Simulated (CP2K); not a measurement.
# BNH6 (SMILES [BH3-][NH3+]): AM1

Aim: the energy change on altering one bond length of BNH6 at AM1, from 2 runs. 

The results are computed with CP2K 2026.2.

4 further runs of the same task are left out: 2 that didn't finish, 2 set aside as unsound or not needed.

**1. Starting point**

BNH6 has 8 atoms, charge 0, and is taken as a singlet. As SMILES, `[BH3-][NH3+]`. Geometry: relaxed at PBE0-D4/def2-TZVP.

Bond lengths: B1–N2 1.639 Å, B1–H3 1.212 Å, B1–H4 1.212 Å, B1–H5 1.212 Å, N2–H6 1.015 Å, N2–H7 1.015 Å, N2–H8 1.015 Å. Some angles: B1–N2–H6 110.9°, B1–N2–H7 110.9°, B1–N2–H8 110.9°, N2–B1–H3 105.3°, N2–B1–H4 105.3°, N2–B1–H5 105.3°, H6–N2–H7 108.0°, H6–N2–H8 108.0°, H7–N2–H8 108.0°, H3–B1–H4 113.3°.

**2. A single-point energy at AM1**

molecule.inp reads:

```
&FORCE_EVAL
    METHOD QS
    &DFT
        &QS
            METHOD AM1
            EPS_DEFAULT 1.0E-10
            &SE
                &COULOMB
                    CUTOFF [angstrom] 50
                    RC_RANGE [angstrom] 0
                &END COULOMB
                &EXCHANGE
                    CUTOFF [angstrom] 50
                    RC_RANGE [angstrom] 0
                &END EXCHANGE
            &END SE
        &END QS
        &POISSON
            PERIODIC NONE
            POISSON_SOLVER ANALYTIC
        &END POISSON
        &SCF
            SCF_GUESS ATOMIC
            EPS_SCF 1.0E-07
            MAX_SCF 30
            &OT
                MINIMIZER DIIS
                PRECONDITIONER FULL_ALL
            &END OT
            &OUTER_SCF
                EPS_SCF 1.0E-07
                MAX_SCF 10
            &END OUTER_SCF
        &END SCF
        &PRINT
            &MOMENTS
                PERIODIC F
                REFERENCE COM
                MAX_MOMENT 1
            &END MOMENTS
            &MO_CUBES
                NLUMO 1
                NHOMO -1
                WRITE_CUBE F
            &END MO_CUBES
            &HIRSHFELD OFF
            &END HIRSHFELD
        &END PRINT
    &END DFT
    &SUBSYS
        &CELL
            ABC 18.5 18.1 18.9
            PERIODIC NONE
        &END CELL
        &COORD
            SCALED T
            B    0.49441622   0.51026243   0.46115079
            N    0.51591892   0.48231215   0.54089153
            H    0.50052973   0.45616298   0.42381746
            H    0.43272432   0.53230110   0.46581746
            H    0.53742703   0.55864917   0.44723545
            H    0.51236757   0.52441713   0.57618254
            H    0.56727568   0.46263260   0.54214021
            H    0.48237838   0.44135083   0.55723016
        &END COORD
    &END SUBSYS
&END FORCE_EVAL

&GLOBAL
    PROJECT molecule
    RUN_TYPE ENERGY
    PRINT_LEVEL MEDIUM
&END GLOBAL
```

The run is started by

```sh
$ OMP_NUM_THREADS=1 cp2k.psmp -i molecule.inp > molecule.out 2>&1
```

Log:

```text
CP2K| version string:                                       CP2K version 2026.2
[...]
 GLOBAL| Method name                                                        CP2K
[...]
 GLOBAL| Run type                                                         ENERGY
[...]
                             - Atoms:                                          8
[...]
                             - Spherical basis functions:                     14
[...]
 Number of electrons:                                                         14
[...]
     1 OT DIIS     0.15E+00    0.0     0.43193371       -10.3167998643 -1.03E+01
[...]
     6 OT DIIS     0.15E+00    0.0     0.00000004       -13.2148737835 -1.13E-12
  *** SCF run converged in     6 steps ***
  Core-core repulsion energy [eV]:                            574.54214943779891
  Core Hamiltonian energy [eV]:                              -538.02055356539449
  Two-electron integral energy [eV]:                         -792.23319802121796
  Electronic energy [eV]:                                    -934.13715257600347
  Total energy [eV]:                                         -359.59500313820462
  Atomic reference energy [eV]:                               358.84436015030633
  Heat of formation [kcal/mol]:                               -17.31023989859415
[...]
 SE_DIPOLE| Moment [Debye]         -1.38880751       1.76589128      -5.26083231
 SE_DIPOLE| Derivative [a.u.]       0.00000000       0.00000000       0.00000000
 *** WARNING in qs_scf_post_se.F:140 :: Printing of MO cube files not ***
 *** implemented for Semi-Empirical method.                           ***
 ENERGY| Total FORCE_EVAL ( QS ) energy [hartree]            -13.214873783479556
[...]
```

It took 1.4 s on 1 thread of Intel Xeon Platinum 8259CL at 2.50GHz (Skylake/Cascade Lake), shared host; peak memory 0.19 GiB.

**3. The distorted shape**

mol.inp reads:

```
&GLOBAL
   PROJECT_NAME mol
   RUN_TYPE ENERGY
   PRINT_LEVEL MEDIUM
&END GLOBAL

&FORCE_EVAL
   METHOD Quickstep
   &DFT
      CHARGE 0
      MULTIPLICITY 1
      # Quickstep
      &QS
         METHOD AM1
         EPS_DEFAULT 1.0E-10
         &SE
            &COULOMB
               CUTOFF [angstrom] 50
               RC_RANGE [angstrom] 0
            &END COULOMB
            &EXCHANGE
               CUTOFF [angstrom] 50
               RC_RANGE [angstrom] 0
            &END EXCHANGE
         &END SE
      &END QS
      # no periodic images
      &POISSON
         PERIODIC NONE
         POISSON_SOLVER ANALYTIC
      &END POISSON
      # self-consistent field
      &SCF
         SCF_GUESS ATOMIC
         EPS_SCF 1.0E-07
         MAX_SCF 30
         &OT ON
            MINIMIZER DIIS
            PRECONDITIONER FULL_ALL
         &END OT
         &OUTER_SCF
            EPS_SCF 1.0E-07
            MAX_SCF 10
         &END OUTER_SCF
      &END SCF
      &PRINT
         &MOMENTS
            PERIODIC F
            REFERENCE COM
            MAX_MOMENT 1
         &END MOMENTS
         &MO_CUBES
            NLUMO 1
            NHOMO -1
            WRITE_CUBE F
         &END MO_CUBES
         &HIRSHFELD OFF
         &END HIRSHFELD
      &END PRINT
   &END DFT
   # atoms, cell and kinds
   &SUBSYS
      # box in angstrom
      &CELL
         ABC [angstrom] 18.5 18.3 19.2
         PERIODIC NONE
      &END CELL
      &COORD
         SCALED T
         B    0.49441622   0.51620128   0.47094469
         N    0.51591892   0.48855648   0.54943948
         H    0.50358627   0.43594079   0.41582094
         H    0.43272432   0.53799910   0.47553844
         H    0.53742703   0.56405921   0.45724677
         H    0.51236757   0.53020128   0.58417906
         H    0.56727568   0.46909199   0.55066865
         H    0.48237838   0.44804281   0.56552281
      &END COORD
   &END SUBSYS
&END FORCE_EVAL
```

The run is started by

```sh
$ OMP_NUM_THREADS=1 cp2k.psmp mol.inp > mol.out
```

Log:

```text
CP2K| version string:                                       CP2K version 2026.2
[...]
 GLOBAL| Method name                                                        CP2K
[...]
 GLOBAL| Run type                                                         ENERGY
[...]
                             - Atoms:                                          8
[...]
                             - Spherical basis functions:                     14
[...]
 Number of electrons:                                                         14
[...]
     1 OT DIIS     0.15E+00    0.0     0.42604565       -10.3671322620 -1.04E+01
[...]
     6 OT DIIS     0.15E+00    0.0     0.00000004       -13.1146061251 -1.53E-12
  *** SCF run converged in     6 steps ***
  Core-core repulsion energy [eV]:                            559.31076817958171
  Core Hamiltonian energy [eV]:                              -534.14495380187054
  Two-electron integral energy [eV]:                         -764.06479154932617
  Electronic energy [eV]:                                    -916.17734957653363
  Total energy [eV]:                                         -356.86658139695186
  Atomic reference energy [eV]:                               358.84436015030633
  Heat of formation [kcal/mol]:                                45.60866515621137
[...]
 SE_DIPOLE| Moment [Debye]         -1.25486316       0.64564219      -6.04288594
 SE_DIPOLE| Derivative [a.u.]       0.00000000       0.00000000       0.00000000
 *** WARNING in qs_scf_post_se.F:140 :: Printing of MO cube files not ***
 *** implemented for Semi-Empirical method.                           ***
 ENERGY| Total FORCE_EVAL ( QS ) energy [hartree]            -13.114606125074694
[...]
```

It took 1.4 s on 1 thread of Intel Xeon Platinum 8259CL at 2.50GHz (Skylake/Cascade Lake), shared host; peak memory 0.19 GiB.

**4. Outcome**

Level: AM1.

| quantity | value |
| --- | --- |
| first shape: total energy | -13.21487 Eh |
| first shape: dipole moment | 5.72 D |
| first shape: heat of formation | -17.3 kcal/mol |
| distorted shape: total energy | -13.11461 Eh |
| distorted shape: dipole moment | 6.21 D |
| distorted shape: heat of formation | 45.6 kcal/mol |
| energy change with the B1–H3 bond stretched from 1.212 to 1.818 Å | 2.728 eV |

In words: With the B1–H3 bond stretched from 1.212 to 1.818 Å the energy rises by 2.73 eV (263 kJ/mol). The first shape isn't relaxed at this level, so the change isn't measured from a minimum.
